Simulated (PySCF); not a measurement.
HLi, charge +1, doublet, geometry from GFN2-xTB of the parent state (such geometries of metal compounds can be far from the true shape) (a state made from the parent by changing its charge; the spin is typed, not shown lowest).

The PySCF input:
```python
from pyscf import gto, scf

mol = gto.M(
    atom='''
Li   -0.000000   -0.000000   -0.343562
H     0.000000    0.000000    1.030685
''',
    basis='sto-3g',
    charge=1,
    spin=1,
    verbose=5,
)

mf = scf.ROHF(mol)
mf.kernel()
```

Question: What does this run give for the total energy, Mulliken (on the basis functions themselves) charges in atom order?

Answer: 
| Property | Value |
|---|---|
| total energy | -7.5941 Eh |
| Mulliken (on the basis functions themselves) charges in atom order | Li1 0.81, H2 0.19 |

These values belong to the state on which the SCF converged, which isn't shown to be the lowest.
